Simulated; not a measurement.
Two isomers of C2H4O2S: A = `O=C(O)CS`, B = `O=S1(=O)CC1`.

Program: an electronic-structure code. Geometries: PBE0-D4/def2-TZVP. ΔE: electronic, gas phase. CCSD(T)/CBS is the MP2 limit (def2-TZVPP, def2-QZVPP) plus CCSD(T) − MP2 in def2-TZVPP, frozen cores. This one scheme is used for every species. Functionals use def2-TZVPP. Each species was taken in one conformer, which may not be the lowest.

Which is lower in electronic energy at CCSD(T)/CBS, and by how much? (Estimate.)

The program gave: A, by 227.9 kJ/mol.

Give E(B) − E(A) in kJ/mol with CCSD/def2-TZVPP, PBE0-D4, ωB97M-V, LDA (SPW92), PBE-D4, r2SCAN-D4, HF/def2-TZVPP. (Best estimate.)

The program gave: CCSD/def2-TZVPP 256.8, PBE0-D4 219.6, ωB97M-V 242.1, LDA (SPW92) 198.0, PBE-D4 210.7, r2SCAN-D4 207.5, HF/def2-TZVPP 294.4. None reverses the order clearly.

Does the order hold for the free energy at 298.15 K (harmonic terms from PBE0-D4)? (Estimate.)

Computed: Yes: G(B) − G(A) = +239.1 kJ/mol, for one conformer each.

Largest T1 diagnostic: 0.016.

In def2-TZVPP, CCSD(T) changes the Hartree–Fock value by −46.8 kJ/mol (the triples alone add −9.2 kJ/mol) and MP2 changes it by −73.7 kJ/mol. At CCSD(T), def2-SVP lies +200.9 kJ/mol from the extrapolated value and def2-TZVPP +19.7 kJ/mol.

Wall times of runs on species here (9 atoms): PBE-D4/def2-TZVPP single point (2 runs), 2.5 to 3.3 s each on 2 threads; PBE0-D4/def2-TZVP vibrational analysis (2 runs), 52 s to 2.9 min each on 2 threads, plus one NVIDIA H100 GPU for one of the runs. They ran on AMD EPYC 7R13 or Arm Neoverse V2. The hosts and some GPUs were shared with other jobs. The program was a development build.
